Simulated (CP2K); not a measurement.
**HF/STO-3G run of CH4N2S (thiourea)**

Aim: the vertical electron affinity of CH4N2S (thiourea) at HF/STO-3G, from 2 runs. 

Program for the calculation: CP2K 2026.2.

1 further run of the same task is left out (set aside as unsound or not needed).

## Step 1: The system as given

CH4N2S: 8 atoms, total charge 0, spin state singlet. As SMILES, `NC(N)=S`. Geometry: relaxed at PBE0-D4/def2-TZVP. This is one conformer, not always the lowest.

Bond lengths: N1–C2 1.355 Å, C2–N3 1.355 Å, C2–S4 1.656 Å, N1–H5 1.005 Å, N1–H6 1.007 Å, N3–H7 1.005 Å, N3–H8 1.007 Å. Angles: N1–C2–N3 114.9°, N1–C2–S4 122.5°, N3–C2–S4 122.5°, C2–N1–H5 115.6°, C2–N1–H6 120.3°, C2–N3–H7 115.6°, C2–N3–H8 120.3°, H5–N1–H6 117.1°, H7–N3–H8 117.1°.

## Step 2: A single-point energy at HF/STO-3G

Contents of run.inp:

```
&GLOBAL
  PROJECT run
  RUN_TYPE ENERGY
  PRINT_LEVEL MEDIUM
&END GLOBAL

&FORCE_EVAL
  METHOD QUICKSTEP
  &DFT
    BASIS_SET_FILE_NAME ./sto_3g.basis
    POTENTIAL_FILE_NAME POTENTIAL
    &QS
      METHOD GAPW
      EPS_DEFAULT 1.0E-10
    &END QS
    &MGRID
      CUTOFF 280
      REL_CUTOFF 50
      NGRIDS 4
    &END MGRID
    &POISSON
      PERIODIC NONE
      POISSON_SOLVER WAVELET
    &END POISSON
    &SCF
      SCF_GUESS ATOMIC
      EPS_SCF 1.0E-07
      MAX_SCF 100
      ADDED_MOS 10
      &DIAGONALIZATION
        ALGORITHM STANDARD
      &END DIAGONALIZATION
      &MIXING
        METHOD DIRECT_P_MIXING
        ALPHA 0.4
      &END MIXING
    &END SCF
    &XC
      &XC_FUNCTIONAL NONE
      &END XC_FUNCTIONAL
      &HF
        FRACTION 1
        &SCREENING
          EPS_SCHWARZ 1.0E-10
        &END SCREENING
        &MEMORY
          MAX_MEMORY 1050
        &END MEMORY
      &END HF
    &END XC
    &PRINT
      &MOMENTS
        PERIODIC F
        REFERENCE COM
        MAX_MOMENT 1
      &END MOMENTS
      &MO ON
        ENERGIES T
        OCCUPATION_NUMBERS T
        NDIGITS 6
        &EACH
          QS_SCF 0
        &END EACH
        ADD_LAST NUMERIC
      &END MO
      &LOWDIN ON
      &END LOWDIN
      &HIRSHFELD OFF
      &END HIRSHFELD
    &END PRINT
  &END DFT
  &SUBSYS
    &CELL
      ABC 13.6 13.6 13.6
      PERIODIC NONE
    &END CELL
    &COORD
      N      0.139170     1.124690    -0.314810
      C     -0.211140    -0.183550    -0.349750
      N      0.125480    -0.894630     0.753200
      S     -0.991870    -0.862260    -1.643000
      H     -0.222080     1.691000    -1.061710
      H      0.309600     1.581210     0.566090
      H     -0.004930    -1.888350     0.685650
      H      0.855790    -0.568120     1.364330
    &END COORD
    &TOPOLOGY
      &CENTER_COORDINATES
      &END CENTER_COORDINATES
    &END TOPOLOGY
    &KIND N
      BASIS_SET STO-3G
      POTENTIAL ALL
      LEBEDEV_GRID 194
      RADIAL_GRID 100
    &END KIND
    &KIND C
      BASIS_SET STO-3G
      POTENTIAL ALL
      LEBEDEV_GRID 194
      RADIAL_GRID 100
    &END KIND
    &KIND S
      BASIS_SET STO-3G
      POTENTIAL ALL
      LEBEDEV_GRID 194
      RADIAL_GRID 100
    &END KIND
    &KIND H
      BASIS_SET STO-3G
      POTENTIAL ALL
      LEBEDEV_GRID 194
      RADIAL_GRID 100
    &END KIND
  &END SUBSYS
&END FORCE_EVAL
```

Run with:

```console
$ OMP_NUM_THREADS=1 cp2k.psmp -i run.inp -o run.out
```

The log of the run:

```text
CP2K| version string:                                       CP2K version 2026.2
[...]
 GLOBAL| Method name                                                        CP2K
[...]
 GLOBAL| Run type                                                         ENERGY
[...]
 *** WARNING in qs_environment.F:2210 :: More added MOs requested than     ***
 *** available. The full set of unoccupied MOs will be used. Use           ***
 *** 'ADDED_MOS -1' to always use all available MOs and to get rid of this ***
[...]
 DFT| Spin restricted Kohn-Sham (RKS) calculation                            RKS
 DFT| Multiplicity                                                             1
[...]
 DFT| Charge                                                                   0
[...]
 QS| Method:                                                                GAPW
[...]
 QS| Density cutoff [a.u.]:                                                140.0
[...]
 QS| Relative density cutoff [a.u.]:                                        25.0
[...]
                             - Atoms:                                          8
[...]
                             - Spherical basis functions:                     28
[...]
 Number of electrons:                                                         40
[...]
     1 P_Mix/Diag. 0.40E+00    2.3     1.21457488      -540.3801803421 -5.40E+02
[...]
    21 DIIS/Diag.  0.13E-06    1.3     0.00000009      -540.3322024664 -2.27E-13
  *** SCF run converged in    21 steps ***
[...]
  Overlap energy of the core charge distribution:               0.00000178667143
  Self energy of the core charge distribution:               -302.29728806973799
  Core Hamiltonian energy:                                   -240.74418942906902
  Hartree energy:                                              88.01847064730700
  Exchange-correlation energy:                                  0.00000000000000
  Hartree-Fock Exchange energy:                               -45.23558183827618
[...]
                     Mulliken Population Analysis
 #  Atom  Element  Kind  Atomic population                           Net charge
       1     N        1          7.422681                             -0.422681
       2     C        2          5.841018                              0.158982
       3     N        1          7.422684                             -0.422684
       4     S        3         16.148190                             -0.148190
       5     H        4          0.782309                              0.217691
       6     H        4          0.800404                              0.199596
       7     H        4          0.782308                              0.217692
       8     H        4          0.800406                              0.199594
 # Total charge                             40.000000                 -0.000000
[...]
  Dipole moment [Debye]
    X=  0.1809565E+01 Y=  0.1573108E+01 Z=  0.2997390E+01  Total=      3.8384297
 ENERGY| Total FORCE_EVAL ( QS ) energy [hartree]           -540.332202466445665
[...]
```

Run time: 30 s. Hardware: 1 thread of Arm Neoverse V2, shared host; peak memory 0.99 GiB.

## Step 3: The doublet anion at the same level

Contents of qs.inp:

```
&FORCE_EVAL
  METHOD Quickstep
  &DFT
    BASIS_SET_FILE_NAME ./sto_3g.basis
    POTENTIAL_FILE_NAME POTENTIAL
    CHARGE -1
    MULTIPLICITY 2
    SPIN_POLARIZED T
    # Quickstep
    &QS
      METHOD GAPW
      EPS_DEFAULT 1.0E-10
    &END QS
    &MGRID
      CUTOFF 280
      REL_CUTOFF 50
      NGRIDS 4
    &END MGRID
    &POISSON
      PERIODIC NONE
      POISSON_SOLVER WAVELET
    &END POISSON
    &SCF
      SCF_GUESS ATOMIC
      EPS_SCF 1.0E-07
      MAX_SCF 150
      ADDED_MOS 5
      &DIAGONALIZATION
        ALGORITHM STANDARD
      &END DIAGONALIZATION
      &MIXING
        METHOD DIRECT_P_MIXING
        ALPHA 0.4
      &END MIXING
    &END SCF
    # exchange and correlation
    &XC
      &XC_FUNCTIONAL NONE
      &END XC_FUNCTIONAL
      &HF
        FRACTION 1
        &SCREENING
          EPS_SCHWARZ 1.0E-10
          SCREEN_ON_INITIAL_P F
        &END SCREENING
        &INTERACTION_POTENTIAL
          POTENTIAL_TYPE COULOMB
        &END INTERACTION_POTENTIAL
        &MEMORY
          MAX_MEMORY 1050
        &END MEMORY
      &END HF
    &END XC
    &PRINT
      &MOMENTS
        PERIODIC F
        REFERENCE COM
        MAX_MOMENT 1
      &END MOMENTS
      &MO ON
        ENERGIES T
        OCCUPATION_NUMBERS T
        NDIGITS 6
        &EACH
          QS_SCF 0
        &END EACH
        ADD_LAST NUMERIC
      &END MO
      &LOWDIN ON
      &END LOWDIN
      &HIRSHFELD OFF
      &END HIRSHFELD
    &END PRINT
  &END DFT
  # atoms, cell and kinds
  &SUBSYS
    # vacuum box
    &CELL
      ABC [angstrom] 13.6 13.6 13.6
      PERIODIC NONE
    &END CELL
    &COORD
      UNIT bohr
      N      0.2629932     2.1253561    -0.5949047
      C     -0.3989968    -0.3468592    -0.6609317
      N      0.2371228    -1.6906057     1.4233417
      S     -1.8743627    -1.6294352    -3.1048200
      H     -0.4196704     3.1955269    -2.0063411
      H      0.5850592     2.9880538     1.0697551
      H     -0.0093163    -3.5684643     1.2956907
      H      1.6172087    -1.0735912     2.5782100
    &END COORD
    &TOPOLOGY
      &CENTER_COORDINATES
      &END CENTER_COORDINATES
    &END TOPOLOGY
    &KIND N
      BASIS_SET STO-3G
      POTENTIAL ALL
      LEBEDEV_GRID 194
      RADIAL_GRID 100
    &END KIND
    &KIND C
      BASIS_SET STO-3G
      POTENTIAL ALL
      LEBEDEV_GRID 194
      RADIAL_GRID 100
    &END KIND
    &KIND S
      BASIS_SET STO-3G
      POTENTIAL ALL
      LEBEDEV_GRID 194
      RADIAL_GRID 100
    &END KIND
    &KIND H
      BASIS_SET STO-3G
      POTENTIAL ALL
      LEBEDEV_GRID 194
      RADIAL_GRID 100
    &END KIND
  &END SUBSYS
&END FORCE_EVAL

&GLOBAL
  PROJECT qs
  RUN_TYPE ENERGY
  PRINT_LEVEL MEDIUM
&END GLOBAL
```

Run with:

```console
$ OMP_NUM_THREADS=1 cp2k.psmp qs.inp > qs.out
```

The log of the run, shortened:

```text
CP2K| version string:                                       CP2K version 2026.2
[...]
 GLOBAL| Method name                                                        CP2K
[...]
 GLOBAL| Run type                                                         ENERGY
[...]
 DFT| Spin unrestricted (spin-polarized) Kohn-Sham calculation               UKS
 DFT| Multiplicity                                                             2
[...]
 DFT| Charge                                                                  -1
[...]
 QS| Method:                                                                GAPW
[...]
 QS| Density cutoff [a.u.]:                                                140.0
[...]
 QS| Relative density cutoff [a.u.]:                                        25.0
[...]
                             - Atoms:                                          8
[...]
                             - Spherical basis functions:                     28
[...]
 Number of electrons:                                                         21
[...]
     1 P_Mix/Diag. 0.40E+00    2.4     0.66886163      -548.5282455249 -5.49E+02
[...]
    20 DIIS/Diag.  0.45E-07    1.7     0.00000003      -540.0808716511  2.27E-13
  *** SCF run converged in    20 steps ***
[...]
  Overlap energy of the core charge distribution:               0.00000178667193
  Self energy of the core charge distribution:               -302.29728806973799
  Core Hamiltonian energy:                                   -239.31900049317488
  Hartree energy:                                              87.16405184618677
  Exchange-correlation energy:                                  0.00000000000000
  Hartree-Fock Exchange energy:                               -45.86567470594441
[...]
  Ideal and single determinant S**2 :                    0.750000       0.758920
[...]
                     Mulliken Population Analysis
 #  Atom  Element  Kind  Atomic population (alpha,beta) Net charge  Spin moment
       1     N        1         3.735396     3.720990    -0.456386     0.014407
       2     C        2         3.468737     2.559568    -0.028305     0.909168
[...]
  Dipole moment [Debye]
    X=  0.1705590E+01 Y=  0.1482706E+01 Z=  0.2825182E+01  Total=      3.6178872
 ENERGY| Total FORCE_EVAL ( QS ) energy [hartree]           -540.080871651080429
[...]
```

Run time: 36 s. Hardware: 1 thread of Arm Neoverse V2, shared host; peak memory 1.1 GiB.

## Step 4: What came out

At HF/STO-3G:

```
                                         quantity          value
                     singlet CH4N2S: total energy  -540.33220 Eh
                    singlet CH4N2S: dipole moment         3.84 D
                      singlet CH4N2S: HOMO energy       -4.94 eV
                      singlet CH4N2S: LUMO energy        8.02 eV
                    singlet CH4N2S: HOMO–LUMO gap       12.96 eV
                      doublet anion: total energy  -540.08087 Eh
doublet anion: HOMO energy (highest over α and β)        6.20 eV
 doublet anion: LUMO energy (lowest over α and β)       19.40 eV
                              doublet anion: ⟨S²⟩          0.759
vertical electron affinity (to the doublet anion)      -6.839 eV
```

**Reading.** The anion lies 6.84 eV (660 kJ/mol) above the neutral: the electron isn't bound at this level, and such a value depends on the basis. Without diffuse functions anions come out too high. Hartree–Fock misses the correlation that binds many anions. In a minimal basis such a difference can be off by several eV, whatever the method. The HOMO (doublet anion) lies at positive energy, 6.20 eV: the electron is unbound at this level or held by a compact basis; values depend on the basis.
